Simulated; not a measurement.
Born–Oppenheimer molecular dynamics of AlH3O2 (6 atoms, charge 0, multiplicity 1). It starts at the highest image of a converged band. Of that band: The profile has 2 maxima (images 1, 6) with wells between them (image 2): this band takes more than one step, which may be the mechanism or a detour left from its start path. A vibrational analysis at the climbing image gives one clearly imaginary mode, 1243i cm⁻¹: a first-order saddle point.

These are results of an electronic-structure code, RKS PBE-D4/def2-SVP, not measurements.

```json
{
 "ensemble": "NVE (velocity Verlet)",
 "time step": "0.5 fs",
 "steps asked": "200",
 "starting velocities drawn for": "300 K",
 "seed": "7926"
}
```

Frames 1 fs apart, positions in Å, forces in eV/Å.

Velocities at 70.0 fs (Å/ps):

```
O 2.92 3.48 -9.18
Al -5.13 2.17 3.29
O 0.36 3.59 5.98
H 31.81 -36.10 28.00
H 1.31 -101.08 -64.47
H 52.18 -33.10 -0.77
```

```xyz
6
Properties=species:S:1:pos:R:3:forces:R:3 time_fs=70.0 energy_less_start_eV=-1.142 T=2511
O -1.388 -0.772 -0.482 -1.15 1.58 0.46
Al -0.161 0.516 -0.414 0.91 -1.31 -2.81
O 0.898 0.435 0.851 0.92 0.49 3.26
H -2.299 -0.589 -0.087 1.40 -0.38 -0.69
H 1.203 0.975 -1.777 -2.09 -0.31 1.20
H 0.851 0.382 1.846 0.01 -0.07 -1.42
6
Properties=species:S:1:pos:R:3:forces:R:3 time_fs=71.0 energy_less_start_eV=-1.157 T=2538
O -1.386 -0.768 -0.491 -0.34 1.35 0.14
Al -0.166 0.518 -0.411 1.16 -1.48 -2.71
O 0.898 0.439 0.858 0.84 0.49 2.47
H -2.262 -0.627 -0.062 0.50 -0.20 -0.32
H 1.195 0.873 -1.836 -2.06 -0.15 1.35
H 0.903 0.349 1.839 -0.11 -0.01 -0.93
6
Properties=species:S:1:pos:R:3:forces:R:3 time_fs=72.0 energy_less_start_eV=-1.173 T=2570
O -1.383 -0.764 -0.500 0.70 1.17 -0.41
Al -0.170 0.519 -0.409 1.43 -1.65 -2.54
O 0.900 0.443 0.866 0.65 0.57 1.29
H -2.220 -0.666 -0.040 -0.64 -0.07 0.28
H 1.166 0.769 -1.881 -2.00 0.03 1.45
H 0.955 0.315 1.823 -0.14 -0.03 -0.08
6
Properties=species:S:1:pos:R:3:forces:R:3 time_fs=73.0 energy_less_start_eV=-1.191 T=2607
O -1.380 -0.758 -0.509 1.30 1.09 -0.85
Al -0.174 0.520 -0.408 1.69 -1.80 -2.32
O 0.901 0.448 0.875 0.35 0.71 0.15
H -2.183 -0.707 -0.015 -1.36 -0.07 0.77
H 1.119 0.666 -1.913 -1.90 0.21 1.52
H 1.004 0.281 1.806 -0.09 -0.13 0.72
6
Properties=species:S:1:pos:R:3:forces:R:3 time_fs=74.0 energy_less_start_eV=-1.261 T=2740
O -1.377 -0.752 -0.519 0.90 1.05 -0.74
Al -0.178 0.520 -0.408 1.92 -1.93 -2.05
O 0.903 0.452 0.885 0.09 0.80 -0.40
H -2.159 -0.748 0.016 -1.09 -0.15 0.71
H 1.053 0.564 -1.930 -1.76 0.40 1.53
H 1.053 0.246 1.796 -0.06 -0.17 0.95
6
Properties=species:S:1:pos:R:3:forces:R:3 time_fs=75.0 energy_less_start_eV=-1.367 T=2943
O -1.373 -0.745 -0.529 -0.26 0.89 -0.06
Al -0.181 0.520 -0.409 2.09 -2.02 -1.75
O 0.905 0.458 0.894 -0.01 0.72 -0.20
H -2.145 -0.791 0.054 -0.11 -0.14 0.07
H 0.971 0.466 -1.933 -1.56 0.59 1.48
H 1.102 0.210 1.795 -0.16 -0.05 0.46
6
Properties=species:S:1:pos:R:3:forces:R:3 time_fs=76.0 energy_less_start_eV=-1.444 T=3091
O -1.369 -0.738 -0.539 -1.44 0.59 0.76
Al -0.183 0.518 -0.410 2.21 -2.09 -1.41
O 0.906 0.463 0.903 0.06 0.51 0.34
H -2.132 -0.835 0.093 0.87 0.00 -0.70
H 0.874 0.374 -1.922 -1.30 0.77 1.36
H 1.148 0.173 1.798 -0.39 0.22 -0.35
6
Properties=species:S:1:pos:R:3:forces:R:3 time_fs=77.0 energy_less_start_eV=-1.479 T=3160
O -1.366 -0.730 -0.549 -2.21 0.23 1.37
Al -0.184 0.516 -0.412 2.25 -2.12 -0.98
O 0.908 0.469 0.912 0.14 0.28 0.73
H -2.112 -0.878 0.126 1.41 0.18 -1.24
H 0.764 0.290 -1.897 -0.95 0.94 1.11
H 1.191 0.138 1.797 -0.64 0.48 -0.99
6
Properties=species:S:1:pos:R:3:forces:R:3 time_fs=78.0 energy_less_start_eV=-1.498 T=3196
O -1.364 -0.723 -0.558 -2.50 -0.06 1.64
Al -0.184 0.514 -0.414 2.18 -2.10 -0.39
O 0.910 0.475 0.921 0.12 0.17 0.72
H -2.077 -0.920 0.146 1.46 0.31 -1.41
H 0.645 0.214 -1.862 -0.49 1.06 0.65
H 1.228 0.108 1.788 -0.78 0.63 -1.21
6
Properties=species:S:1:pos:R:3:forces:R:3 time_fs=79.0 energy_less_start_eV=-1.489 T=3177
O -1.364 -0.715 -0.566 -2.36 -0.22 1.54
Al -0.184 0.510 -0.416 2.01 -1.98 0.41
O 0.912 0.482 0.931 -0.08 0.25 0.25
H -2.030 -0.960 0.153 1.07 0.29 -1.16
H 0.522 0.148 -1.821 0.09 1.09 -0.08
H 1.258 0.083 1.767 -0.73 0.57 -0.97
6
Properties=species:S:1:pos:R:3:forces:R:3 time_fs=80.0 energy_less_start_eV=-1.394 T=2993
O -1.365 -0.707 -0.573 -1.91 -0.18 1.07
Al -0.183 0.506 -0.418 1.79 -1.71 1.40
O 0.914 0.488 0.942 -0.48 0.54 -0.58
H -1.972 -0.996 0.150 0.35 0.06 -0.49
H 0.400 0.093 -1.781 0.71 1.01 -1.05
H 1.280 0.064 1.737 -0.48 0.29 -0.36
6
Properties=species:S:1:pos:R:3:forces:R:3 time_fs=81.0 energy_less_start_eV=-1.186 T=2594
O -1.367 -0.700 -0.579 -1.38 0.03 0.40
Al -0.181 0.501 -0.420 1.64 -1.31 2.38
O 0.916 0.495 0.951 -0.99 0.97 -1.52
H -1.910 -1.032 0.142 -0.43 -0.36 0.40
H 0.284 0.048 -1.751 1.24 0.83 -2.06
H 1.299 0.048 1.703 -0.08 -0.16 0.40
```

Of the whole run (100 fs, mean temperature of the second half 2783 K): The conserved energy stayed within 0.46 meV per atom of its start (net change -0.013 meV per atom), so the integration is sound. The system heated up, since it started high on the potential surface and ran downhill. A run of 0.1 ps of so small a system gives no equilibrium averages. The orbitals stay closed-shell, which can raise the energy where a bond breaks towards radicals; this wasn't checked here.

Run time: 4.6 min on 1 CPU thread of a shared host.
